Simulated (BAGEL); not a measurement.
# HF/3-21G (density fitting with qzvpp-jkfit) run of CH4BCl (SMILES CBCl)

Aim: the vertical electron affinity of CH4BCl at HF/3-21G (density fitting with qzvpp-jkfit), from 2 runs. 

The results are computed with BAGEL 1.2.2.

4 further runs of the same task are left out: 3 that didn't finish, 1 set aside as unsound or not needed.

## Step 1: The system as given

CH4BCl: 7 atoms, total charge 0, spin state singlet. As SMILES, `CBCl`. Geometry: relaxed at PBE0-D4/def2-TZVP.

Bond lengths: C1–B2 1.548 Å, B2–Cl3 1.750 Å, C1–H4 1.090 Å, C1–H5 1.097 Å, C1–H6 1.097 Å, B2–H7 1.194 Å. Angles: C1–B2–Cl3 121.7°, C1–B2–H7 122.7°, Cl3–B2–H7 115.6°, B2–C1–H4 114.9°, B2–C1–H5 109.5°, B2–C1–H6 108.9°, H4–C1–H5 109.3°, H4–C1–H6 109.0°, H5–C1–H6 104.9°.

## Step 2: The energy at HF/3-21G (density fitting with qzvpp-jkfit)

File job.json:

```json
{ "bagel" : [

{
  "title" : "molecule",
  "basis" : "3-21g",
  "df_basis" : "qzvpp-jkfit",
  "angstrom" : true,
  "geometry" : [
    { "atom" : "C", "xyz" : [      -0.618500,       0.323300,      -0.126800 ] },
    { "atom" : "B", "xyz" : [       0.777600,      -0.313900,       0.078200 ] },
    { "atom" : "Cl", "xyz" : [       0.975400,      -1.856900,       0.880400 ] },
    { "atom" : "H", "xyz" : [      -1.454000,      -0.274000,       0.237800 ] },
    { "atom" : "H", "xyz" : [      -0.767500,       0.541800,      -1.191000 ] },
    { "atom" : "H", "xyz" : [      -0.637600,       1.302900,       0.367500 ] },
    { "atom" : "H", "xyz" : [       1.785800,       0.208800,      -0.291700 ] }
  ]
},

{
  "title" : "hf"
},

{
  "title" : "print",
  "file" : "orbitals.molden",
  "orbitals" : true
}

]}
```

Launch:

```console
$ BAGEL_NUM_THREADS=1 BAGEL job.json > job.out
```

Output:

```text
* using 1 threads per process

  ===============================================================
  ===============================================================

  *** Geometry ***

  { "atom" : "C", "xyz" : [     -1.168796,      0.610948,     -0.239617 ] },
  { "atom" : "B", "xyz" : [      1.469451,     -0.593185,      0.147777 ] },
  { "atom" : "Cl", "xyz" : [      1.843239,     -3.509032,      1.663715 ] },
  { "atom" : "H", "xyz" : [     -2.747662,     -0.517785,      0.449377 ] },
  { "atom" : "H", "xyz" : [     -1.450365,      1.023854,     -2.250664 ] },
  { "atom" : "H", "xyz" : [     -1.204889,      2.462124,      0.694474 ] },
  { "atom" : "H", "xyz" : [      3.374673,      0.394575,     -0.551233 ] },

  Number of auxiliary basis functions:      350

  Since a DF basis is specified, we compute 2- and 3-index integrals:
    o Being stored without compression. Storage requirement is 0.004 GB

  Number of basis functions:       39
  Number of electrons      :       32

    * METHOD: MOLECULE                             0.11

  *** RHF ***

  === Nuclear Repulsion ===
    83.5866052462

      * DIIS with orbital gradients will be used.

  === RHF iteration (3-21g) ===
      0       -521.79740744          0.01873060           0.02
      1       -521.84803981          0.00559008           0.02
      2       -521.85303696          0.00144769           0.01
      3       -521.85346956          0.00014627           0.01
      4       -521.85347698          0.00003195           0.01
      5       -521.85347728          0.00001098           0.01
      6       -521.85347732          0.00000299           0.01
      7       -521.85347732          0.00000045           0.01
      8       -521.85347732          0.00000009           0.01
      9       -521.85347732          0.00000003           0.01
     10       -521.85347732          0.00000001           0.01
    * SCF iteration converged.

    * Permanent dipole moment:
           (    0.303851,    -0.753447,     0.367078) a.u.

    * METHOD: HF                                   0.23

    * METHOD: PRINT                                0.00

  ===============================================================
```

It took 0.59 s on 1 thread of Intel Xeon 6975P-C (Granite Rapids), shared host; peak memory 0.082 GiB.

## Step 3: The doublet anion at the same level

File job.json:

```json
{ "bagel" : [

{
  "title" : "molecule",
  "basis" : "3-21g",
  "df_basis" : "qzvpp-jkfit",
  "angstrom" : true,
  "geometry" : [
    { "atom" : "C", "xyz" : [   -0.618500,    0.323300,   -0.126800 ] },
    { "atom" : "B", "xyz" : [    0.777600,   -0.313900,    0.078200 ] },
    { "atom" : "Cl", "xyz" : [    0.975400,   -1.856900,    0.880400 ] },
    { "atom" : "H", "xyz" : [   -1.454000,   -0.274000,    0.237800 ] },
    { "atom" : "H", "xyz" : [   -0.767500,    0.541800,   -1.191000 ] },
    { "atom" : "H", "xyz" : [   -0.637600,    1.302900,    0.367500 ] },
    { "atom" : "H", "xyz" : [    1.785800,    0.208800,   -0.291700 ] }
  ]
},
{ "title" : "uhf", "charge" : -1, "nopen" : 1 },
{ "title" : "print", "file" : "orbitals.molden", "orbitals" : true }

]}
```

Launch:

```console
$ BAGEL_NUM_THREADS=1 BAGEL job.json > job.out
```

Output:

```text
* using 1 threads per process

  ===============================================================
  ===============================================================

  *** Geometry ***

  { "atom" : "C", "xyz" : [     -1.168796,      0.610948,     -0.239617 ] },
  { "atom" : "B", "xyz" : [      1.469451,     -0.593185,      0.147777 ] },
  { "atom" : "Cl", "xyz" : [      1.843239,     -3.509032,      1.663715 ] },
  { "atom" : "H", "xyz" : [     -2.747662,     -0.517785,      0.449377 ] },
  { "atom" : "H", "xyz" : [     -1.450365,      1.023854,     -2.250664 ] },
  { "atom" : "H", "xyz" : [     -1.204889,      2.462124,      0.694474 ] },
  { "atom" : "H", "xyz" : [      3.374673,      0.394575,     -0.551233 ] },

  Number of auxiliary basis functions:      350

  Since a DF basis is specified, we compute 2- and 3-index integrals:
    o Being stored without compression. Storage requirement is 0.004 GB

  Number of basis functions:       39
  Number of electrons      :       32

    * METHOD: MOLECULE                             0.09

  *** Open-shell HF ***

  === Nuclear Repulsion ===
    83.5866052462

      * DIIS with orbital gradients will be used.

  === UHF iteration (3-21g) ===
      0       -521.71692776          0.04265562           0.03
      1       -521.78421524          0.01282679           0.03
      2       -521.79142609          0.00545433           0.03
      3       -521.79254520          0.00084493           0.03
      4       -521.79275456          0.00013648           0.03
      5       -521.79278717          0.00005704           0.03
      6       -521.79280229          0.00001778           0.03
      7       -521.79280538          0.00000628           0.03
      8       -521.79280605          0.00000333           0.03
      9       -521.79280626          0.00000115           0.03
     10       -521.79280629          0.00000035           0.03
     11       -521.79280630          0.00000018           0.03
     12       -521.79280630          0.00000009           0.03
     13       -521.79280630          0.00000002           0.03
     14       -521.79280630          0.00000001           0.03
    * SCF iteration converged.

    * S^2 (UHF) is 0.7635

    * Permanent dipole moment:
           (    0.610200,     0.182072,    -0.161204) a.u.

    * METHOD: UHF                                  0.53

    * METHOD: PRINT                                0.00

  ===============================================================
```

Run time: 0.81 s. Hardware: 1 thread of Intel Xeon 6975P-C (Granite Rapids), shared host; peak memory 0.082 GiB.

## Step 4: Outcome

At HF/3-21G (density fitting with qzvpp-jkfit):

| quantity | value |
| --- | --- |
| singlet CH4BCl: total energy | -521.85348 Eh |
| singlet CH4BCl: dipole moment | 2.27 D |
| singlet CH4BCl: HOMO energy | -11.82 eV |
| singlet CH4BCl: LUMO energy | 2.57 eV |
| singlet CH4BCl: HOMO–LUMO gap | 14.39 eV |
| doublet anion: total energy | -521.79281 Eh |
| doublet anion: ⟨S²⟩ | 0.763 |
| vertical electron affinity (to the doublet anion) | -1.651 eV |

**Reading.** The anion lies 1.65 eV (38 kcal/mol) above the neutral: the electron isn't bound at this level, and such a value depends on the basis. Without diffuse functions anions come out too high. Hartree–Fock misses the correlation that binds many anions.
